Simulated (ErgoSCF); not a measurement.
# [BH3]− (SMILES [BH3-]) at USVWN5/aug-cc-pVDZ (Cartesian functions)

What is the vertical ionisation energy of [BH3]− at USVWN5/aug-cc-pVDZ (Cartesian functions)? 

Program for the calculation: ErgoSCF 3.8.

7 further runs of the same task are left out: 2 that didn't finish, 5 set aside as unsound or not needed.

## Step 1: The structure to begin with

[BH3]−: 4 atoms, total charge -1, spin state doublet. As SMILES, `[BH3-]`. The shape is that of a GFN2-xTB optimisation.

Bond lengths: B1–H2 1.254 Å, B1–H3 1.254 Å, B1–H4 1.254 Å. Angles: H2–B1–H3 111.5°, H2–B1–H4 111.5°, H3–B1–H4 111.5°.

## Step 2: A single-point energy at USVWN5/aug-cc-pVDZ (Cartesian functions)

File run.inp:

```
set_nthreads(1)
molecule_inline
B    0.28427150  -0.07054348  -0.44181797
H    1.73303003   0.85521445   1.18767397
H   -0.52766823  -2.19412321   0.22372468
H   -1.48961441   1.40947113  -0.96958068
EOF
scf.max_number_of_iterations = 100
tmpdir = "."
basis = "aug-cc-pVDZ"
scf.output_mulliken_pop = 1
use_6_d_functions = 1
charge = -1
spin_polarization = 1
XC.type = "Turbo"
run "SVWN5"
```

On the command line:

```
$ ergo run.inp
```

What it wrote:

```text
[...]
INMA  use_6_d_functions := 1
[...]
INSC Energy   1 =         -6.55323340834
[...]
INDE PURIFICATION CONVERGED after 23 iterations
[...]
INDE PURIFICATION CONVERGED after 33 iterations
[...]
INDE PURIFICATION CONVERGED after 29 iterations
[...]
INDE E(LUMO) - E(HOMO) <=          0.17433530301 =          4.74390528926 eV
[...]
INSC Energy  16 =        -26.26887417546  ( diff     -0.000000000003574 )
[...]
RESC CONVERGED after  16 iterations.
RESC FINAL ENERGY:        -26.26887417546
RESC FINAL <S2> =          0.75172483365
[...]
INSC SCF: dipole_moment_x [atomic units] =      -0.40139614
INSC SCF: dipole_moment_y [atomic units] =       0.09969079
INSC SCF: dipole_moment_z [atomic units] =       0.62518404
[...]
```

It took 6.3 s on 1 thread of AMD EPYC 7R43 (Zen 3), shared host; peak memory 0.26 GiB.

## Step 3: Singlet neutral BH3

File job.ego:

```
set_nthreads("env")
molecule_inline
B    0.28427150  -0.07054348  -0.44181797
H    1.73303003   0.85521445   1.18767397
H   -0.52766823  -2.19412321   0.22372468
H   -1.48961441   1.40947113  -0.96958068
EOF
scf.max_number_of_iterations = 100
tmpdir = "."
XC.type = "Turbo"
scf.force_unrestricted = 1
charge = 0
use_6_d_functions = 1
basis = "aug-cc-pVDZ"
scf.output_mulliken_pop = 1
run "SVWN5"
```

On the command line:

```
$ ergo < job.ego
```

What it wrote:

```text
[...]
INMA  use_6_d_functions := 1
[...]
INSC Energy   1 =         -6.11191655812
[...]
INDE PURIFICATION CONVERGED after 32 iterations
[...]
INDE PURIFICATION CONVERGED after 32 iterations
[...]
INDE PURIFICATION CONVERGED after 29 iterations
[...]
INDE E(LUMO) - E(HOMO) <=          0.15168565947 =          4.12757708752 eV
[...]
INSC Energy  11 =        -26.23641456191  ( diff     -0.000000000599719 )
[...]
RESC CONVERGED after  11 iterations.
RESC FINAL ENERGY:        -26.23641456191
RESC FINAL <S2> =          0.00000000000
[...]
INSC SCF: dipole_moment_x [atomic units] =       0.13608839
INSC SCF: dipole_moment_y [atomic units] =      -0.03390638
INSC SCF: dipole_moment_z [atomic units] =      -0.21149676
[...]
```

Wall time 4.5 s (1 thread of AMD EPYC 7R43 (Zen 3), shared host); peak memory 0.26 GiB.

## Step 4: Outcome

At USVWN5/aug-cc-pVDZ (Cartesian functions):

```
                                           quantity         value
                       doublet [BH3]−: total energy  -26.26887 Eh
                               doublet [BH3]−: ⟨S²⟩         0.752
                  singlet neutral BH3: total energy  -26.23641 Eh
                 singlet neutral BH3: dipole moment        0.65 D
vertical detachment energy (to the singlet neutral)      0.883 eV
```

Removing an electron at fixed nuclei costs 0.88 eV (85.2 kJ/mol). 
